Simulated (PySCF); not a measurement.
C₂H₆O, charge -1, doublet, at the geometry of the source list (a state made from the parent by changing its charge; the spin is typed, not shown lowest) (in this run its highest filled SCF level lies above zero, so its values depend strongly on the basis, on diffuse functions most of all). Base run: PySCF with TPSS/3-21G.

The PySCF input:
```python
from pyscf import gto, scf, dft

mol = gto.Mole()
mol.atom = '''
    C    -0.869300    0.226800    0.204600
    C     0.390900   -0.354800   -0.427200
    O     1.555500    0.358500   -0.078500
    H    -1.741900   -0.324600   -0.133500
    H    -0.980100    1.270700   -0.076700
    H    -0.816500    0.162100    1.290600
    H     0.493600   -1.413800   -0.145600
    H     0.333900   -0.291700   -1.516100
    H     1.633800    0.366700    0.882300
'''
mol.basis = '3-21g'
mol.charge = -1
mol.spin = 1
mol.verbose = 4
mol.build()

mf = dft.UKS(mol)
mf.xc = 'tpss'
mf.kernel()
mf.analyze()
```

Each row names what was changed in the base input (with any setting that the change needs).

```tsv
change	ΔE vs base (kcal/mol)	<S^2>	SCF cycles
base	0.000	0.751	12
charge = -1; multiplicity = 4	181.7	3.753	13
charge = -1; multiplicity = 6	418.6	8.754	16
charge = 0; multiplicity = 1	-119.9	0.000	9
charge = -2; multiplicity = 1	265.1	0.000	14
reference = restricted open-shell	0.229	0.750	14
charge = 0; multiplicity = 3; reference = restricted open-shell	54.43	2.000	13
charge = 1; multiplicity = 2	?	?	10
charge = 0; multiplicity = 3	53.82	2.002	11
charge = -1; multiplicity = 4; reference = restricted open-shell	182.5	3.750	15
```

**Question.** What belongs in the gaps?

**Answer.** 
- charge = 1; multiplicity = 2, ΔE vs base (kcal/mol): 104.8
- charge = 1; multiplicity = 2, <S^2>: 0.752

Open shells are given as the SCF converged; they aren't shown to be the lowest states, and a large step between rows can be another state.

All states are at the same geometry, so the differences are vertical. Another spin state of an ion may lie lower. Anions depend strongly on diffuse functions, and one that lies above the neutral species isn't bound at this level. A row whose <S^2> is well above S(S+1) is a mixture of spin states.
